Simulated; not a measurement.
The input, for the program:

```yaml
crystal:
  periodic: [false, false, false]
  atoms:
    - {symbol: Cl, position_ang: [0.000000, -1.659843, 0.000000]}
    - {symbol: Ge, position_ang: [0.000000, 0.405055, 1.216973]}
    - {symbol: Ge, position_ang: [0.000000, 0.405055, -1.216973]}
basis:
  gaussian: {orbitals: cc-pVDZ}
magnetization: {spin_polarized: false, initial_magnetization: 1}
correlation: {method: ccsd_t, frozen_orbitals: {Cl: 9}}
```

```sh
$ dft run in.yaml --threads 1 --pin off --events-out ev --progress --plain --max-ram 2393MiB
```

**Question.** One thing in this input was set wrong on purpose, beside settings that are merely unusual. What is the gravest fault, and what does the program do?

**Answer.** Wrong frozen-orbital counts. How the run ends: refused.
```
Error: "frozen_orbitals" has no count for Ge
```

Run time: the CCSD(T)/cc-pVDZ run behind this (3 atoms in its input) lasted 0.06 s of wall time on one thread of Arm Neoverse V2. The host was shared with other jobs. The program was a development build.
